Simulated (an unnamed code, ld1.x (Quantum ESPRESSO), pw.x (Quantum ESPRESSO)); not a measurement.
# Ra (Z = 88): does the TM potential hold in the solid?

```
Element                 : radium (Ra)
Generator               : ld1.x (Quantum ESPRESSO) 7.5
Type                    : norm-conserving Troullier–Martins (Kleinman–Bylander form)
Functional              : PBE
Relativity              : scalar-relativistic
Frozen core             : [Rn]
Valence charge          : 2
Reference configuration : 6d0 7s2 7p0
Partial waves           : 7s (bound): rc 4.20 bohr; 7p (bound, empty): rc 4.20 bohr; 6d (bound, empty): rc 3.80 bohr
Local potential         : all-electron potential smoothed inside 3.90 bohr (lloc = -1)
Core correction         : Bessel-smoothed model core inside 2.72 bohr
```

Atomic tests: cutoffs needed: 6 Ry and 6 Ry (the cutoffs (Ry, on a coarse ladder) from which the occupation-weighted sum of valence levels, in a spherical-Bessel basis at the reference potential, stays within 10 and 1 mRy of its value at 400 Ry); ghost test: ghost state, extra bound levels that the all-electron valence spectrum of the same l lacks: s at -0.21 eV; a true bound ghost makes a file unfit for plane-wave use (spherical-Bessel basis up to 400 Ry, 20 bohr box); largest excitation error: +54 meV (all-electron minus pseudo) for 6d0 7s0 7p1, out of 7 test configurations.

Crystal test: fcc Ra in pw.x 7.5, no spin, 9³ k-points, Fermi–Dirac smearing 0.01 Ry, cutoffs 50/200 Ry. The reference is all-electron LAPW (unnamed code) with the same functional, mesh and smearing; V0 and B0 come from Birch–Murnaghan fits to the pressures at five volumes. Errors are pseudo minus all-electron; Δ is the rms difference of the E(V) curves that follow from these fits, minima aligned, over ±6 % about the mean V0. Mesh and smearing are coarse, so the numbers serve the comparison and aren't converged zero-temperature values; the lattice is a test structure that the element need not adopt.

The all-electron pressure does not pass through zero within these volumes, so pressures are compared.

Question: How far does the potential miss the all-electron equation of state?

Answer: mean pressure error (GPa): -0.13. This is a poor potential for the solid. Note: ghost state, extra bound levels that the all-electron valence spectrum of the same l lacks: s at -0.21 eV. A true bound ghost makes a file unfit for plane-wave use. The logarithmic derivative shows an extra or strongly shifted pseudo pole above the reference energy (s near -0.02 Ry, p near 0.27 Ry).

| V (Å³/atom) | P all-electron (GPa) | P pseudo (GPa) |
| --- | --- | --- |
| 64.820 | 0.85 | 0.73 |
| 66.526 | 0.60 | 0.48 |
| 68.232 | 0.38 | 0.25 |
| 69.938 | 0.19 | 0.04 |
| 71.644 | 0.01 | -0.14 |

Question: At the middle volume, how do free energy and pressure move when the wave cutoff is lowered (ecutrho kept at four times it)?

Answer:

```csv
cutoff (Ry),shift of F (meV/atom),shift of P (GPa)
22,+0.2,-0.00
30,+0.0,+0.00
40,+0.0,+0.00
```

The run at the middle volume (35 k-points, 5 iterations) took about 6.1 s on one core of a shared host (Neoverse-V2, 96 threads, 742 GiB, load 62).
